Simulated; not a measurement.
**Molecular dynamics of BCl$_{2}$H**

Input:

```yaml
crystal:
  periodic: [false, false, false]
  atoms:
    - { symbol: B, position_ang: [0.0, 0.0, -0.036146] }
    - { symbol: H, position_ang: [0.0, 0.0, 1.159823] }
    - { symbol: Cl, position_ang: [1.52524, 0.0, -0.896839] }
    - { symbol: Cl, position_ang: [-1.52524, 0.0, -0.896839] }
basis:
  gaussian: { orbitals: "6-31G*" }
hamiltonian:
  xc: pbe
md:
  timestep: 0.5
  n_steps: 300
  ensemble: nvt_langevin
  temperature: 1500.0
  initial_velocities: maxwell_boltzmann
  seed: 549570
  friction: 0.05
```

Run as:

```bash
$ dft run input.yaml --threads 1 --pin off --max-ram 2048MiB --backend cpu --events-out ev --progress --plain --runs-dir out
```

It starts from a relaxed structure.

Output, in part (one step line in 6, the closing report, with atoms numbered from 0):

```
md step     0: t =     0.00 fs  T =  1125.0 K  F+E_penalty+E_count = -25727.44844785 eV  E_kin = 0.581670 eV  (24 SCF iters)
md step     6: t =     3.00 fs  T =   875.9 K  F+E_penalty+E_count = -25727.36179411 eV  E_kin = 0.452884 eV  (28 SCF iters)
md step    12: t =     6.00 fs  T =   733.2 K  F+E_penalty+E_count = -25727.26873276 eV  E_kin = 0.379078 eV  (28 SCF iters)
md step    18: t =     9.00 fs  T =  1569.6 K  F+E_penalty+E_count = -25727.26228774 eV  E_kin = 0.811524 eV  (27 SCF iters)
md step    24: t =    12.00 fs  T =  2163.2 K  F+E_penalty+E_count = -25727.30577960 eV  E_kin = 1.118455 eV  (27 SCF iters)
md step    30: t =    15.00 fs  T =  2648.1 K  F+E_penalty+E_count = -25727.29635915 eV  E_kin = 1.369177 eV  (27 SCF iters)
md step    36: t =    18.00 fs  T =  2177.6 K  F+E_penalty+E_count = -25727.14953420 eV  E_kin = 1.125905 eV  (28 SCF iters)
md step    42: t =    21.00 fs  T =  2420.2 K  F+E_penalty+E_count = -25727.01571242 eV  E_kin = 1.251350 eV  (28 SCF iters)
md step    48: t =    24.00 fs  T =  3292.8 K  F+E_penalty+E_count = -25727.06914989 eV  E_kin = 1.702534 eV  (27 SCF iters)
md step    54: t =    27.00 fs  T =  2783.5 K  F+E_penalty+E_count = -25727.20354457 eV  E_kin = 1.439155 eV  (24 SCF iters)
md step    60: t =    30.00 fs  T =  2460.6 K  F+E_penalty+E_count = -25727.12595365 eV  E_kin = 1.272208 eV  (27 SCF iters)
md step    66: t =    33.00 fs  T =  1779.6 K  F+E_penalty+E_count = -25726.75361391 eV  E_kin = 0.920143 eV  (26 SCF iters)
md step    72: t =    36.00 fs  T =  1049.5 K  F+E_penalty+E_count = -25726.20040132 eV  E_kin = 0.542636 eV  (23 SCF iters)
md step    78: t =    39.00 fs  T =  1399.1 K  F+E_penalty+E_count = -25726.16838462 eV  E_kin = 0.723387 eV  (29 SCF iters)
md step    84: t =    42.00 fs  T =  3176.0 K  F+E_penalty+E_count = -25726.84036104 eV  E_kin = 1.642130 eV  (27 SCF iters)
md step    90: t =    45.00 fs  T =  3187.8 K  F+E_penalty+E_count = -25727.17401700 eV  E_kin = 1.648240 eV  (27 SCF iters)
md step    96: t =    48.00 fs  T =  2072.5 K  F+E_penalty+E_count = -25726.82213393 eV  E_kin = 1.071586 eV  (27 SCF iters)
md step   102: t =    51.00 fs  T =  1100.5 K  F+E_penalty+E_count = -25726.12423746 eV  E_kin = 0.569005 eV  (29 SCF iters)
md step   108: t =    54.00 fs  T =  1551.8 K  F+E_penalty+E_count = -25726.50319309 eV  E_kin = 0.802362 eV  (27 SCF iters)
md step   114: t =    57.00 fs  T =  1296.0 K  F+E_penalty+E_count = -25726.81891995 eV  E_kin = 0.670071 eV  (27 SCF iters)
md step   120: t =    60.00 fs  T =  1677.8 K  F+E_penalty+E_count = -25727.27199570 eV  E_kin = 0.867491 eV  (27 SCF iters)
md step   126: t =    63.00 fs  T =   725.7 K  F+E_penalty+E_count = -25726.96967154 eV  E_kin = 0.375204 eV  (28 SCF iters)
md step   132: t =    66.00 fs  T =   783.7 K  F+E_penalty+E_count = -25726.86228842 eV  E_kin = 0.405218 eV  (27 SCF iters)
md step   138: t =    69.00 fs  T =  1566.8 K  F+E_penalty+E_count = -25727.20800941 eV  E_kin = 0.810090 eV  (27 SCF iters)
md step   144: t =    72.00 fs  T =  1210.9 K  F+E_penalty+E_count = -25727.19180881 eV  E_kin = 0.626095 eV  (27 SCF iters)
md step   150: t =    75.00 fs  T =  1801.6 K  F+E_penalty+E_count = -25727.39922511 eV  E_kin = 0.931524 eV  (27 SCF iters)
md step   156: t =    78.00 fs  T =   886.2 K  F+E_penalty+E_count = -25726.98386176 eV  E_kin = 0.458219 eV  (28 SCF iters)
md step   162: t =    81.00 fs  T =   854.6 K  F+E_penalty+E_count = -25726.87356455 eV  E_kin = 0.441874 eV  (24 SCF iters)
md step   168: t =    84.00 fs  T =  1034.4 K  F+E_penalty+E_count = -25727.11530228 eV  E_kin = 0.534850 eV  (27 SCF iters)
md step   174: t =    87.00 fs  T =   799.4 K  F+E_penalty+E_count = -25726.96634943 eV  E_kin = 0.413344 eV  (27 SCF iters)
md step   180: t =    90.00 fs  T =  1421.1 K  F+E_penalty+E_count = -25727.24840377 eV  E_kin = 0.734786 eV  (24 SCF iters)
md step   186: t =    93.00 fs  T =  2430.8 K  F+E_penalty+E_count = -25727.26822021 eV  E_kin = 1.256841 eV  (28 SCF iters)
md step   192: t =    96.00 fs  T =  2908.7 K  F+E_penalty+E_count = -25727.39965245 eV  E_kin = 1.503916 eV  (27 SCF iters)
md step   198: t =    99.00 fs  T =  2363.3 K  F+E_penalty+E_count = -25727.39322868 eV  E_kin = 1.221917 eV  (24 SCF iters)
md step   204: t =   102.00 fs  T =  1918.7 K  F+E_penalty+E_count = -25727.20468965 eV  E_kin = 0.992050 eV  (27 SCF iters)
md step   210: t =   105.00 fs  T =  1125.3 K  F+E_penalty+E_count = -25726.95792685 eV  E_kin = 0.581828 eV  (28 SCF iters)
md step   216: t =   108.00 fs  T =  1321.9 K  F+E_penalty+E_count = -25727.10073387 eV  E_kin = 0.683463 eV  (24 SCF iters)
md step   222: t =   111.00 fs  T =  1061.3 K  F+E_penalty+E_count = -25727.03955291 eV  E_kin = 0.548734 eV  (28 SCF iters)
md step   228: t =   114.00 fs  T =  1145.8 K  F+E_penalty+E_count = -25727.25324309 eV  E_kin = 0.592417 eV  (27 SCF iters)
md step   234: t =   117.00 fs  T =  1728.3 K  F+E_penalty+E_count = -25727.18319505 eV  E_kin = 0.893594 eV  (23 SCF iters)
md step   240: t =   120.00 fs  T =  2242.9 K  F+E_penalty+E_count = -25727.17371688 eV  E_kin = 1.159676 eV  (27 SCF iters)
md step   246: t =   123.00 fs  T =  1436.8 K  F+E_penalty+E_count = -25726.84509620 eV  E_kin = 0.742858 eV  (27 SCF iters)
md step   252: t =   126.00 fs  T =  1072.5 K  F+E_penalty+E_count = -25726.79643692 eV  E_kin = 0.554550 eV  (29 SCF iters)
md step   258: t =   129.00 fs  T =   858.2 K  F+E_penalty+E_count = -25726.86765708 eV  E_kin = 0.443747 eV  (28 SCF iters)
md step   264: t =   132.00 fs  T =  1651.0 K  F+E_penalty+E_count = -25727.06889987 eV  E_kin = 0.853654 eV  (27 SCF iters)
md step   270: t =   135.00 fs  T =  1073.7 K  F+E_penalty+E_count = -25727.14988972 eV  E_kin = 0.555168 eV  (27 SCF iters)
md step   276: t =   138.00 fs  T =   834.5 K  F+E_penalty+E_count = -25727.11232985 eV  E_kin = 0.431449 eV  (28 SCF iters)
md step   282: t =   141.00 fs  T =  1087.8 K  F+E_penalty+E_count = -25727.09341793 eV  E_kin = 0.562417 eV  (28 SCF iters)
md step   288: t =   144.00 fs  T =   902.0 K  F+E_penalty+E_count = -25727.10987000 eV  E_kin = 0.466368 eV  (28 SCF iters)
md step   294: t =   147.00 fs  T =  2038.9 K  F+E_penalty+E_count = -25727.29521911 eV  E_kin = 1.054169 eV  (27 SCF iters)
md step   300: t =   150.00 fs  T =  1092.9 K  F+E_penalty+E_count = -25727.22621970 eV  E_kin = 0.565054 eV  (24 SCF iters)
Total energy: -25727.22624131 eV, -945.4581258280 hartree
Atom 0 at    -0.071188    -0.422926     0.148092 Å, force     0.586377    -2.904572     1.968280 eV/Å
Atom 1 at    -0.283442    -1.305922     1.080794 Å, force     0.322699     1.484369    -1.135352 eV/Å
Atom 2 at     1.518823    -0.417897    -0.547148 Å, force     0.509395     0.248742    -0.156898 eV/Å
Atom 3 at    -1.377894     0.400449    -0.506171 Å, force    -1.418471     1.171461    -0.676030 eV/Å
Dipole moment:    -0.059301     0.015932     0.036866 e Å
```

The run went to its last step. A run of 0.15 ps of so small a system gives no equilibrium averages.

The same pairs are bonded in the first frame and the last. Pairs count as bonded within 1.25 times the sum of covalent radii (0.12 Å more for H–H).

Last frame:

```xyz
4
Properties=species:S:1:pos:R:3
B -0.071 -0.423 0.148
H -0.283 -1.306 1.081
Cl 1.519 -0.418 -0.547
Cl -1.378 0.400 -0.506
```

The run took 2.9 min on 1 thread of Intel(R) Xeon(R) 6975P-C (Granite Rapids), with other jobs on the host, peak memory 0.11 GiB.
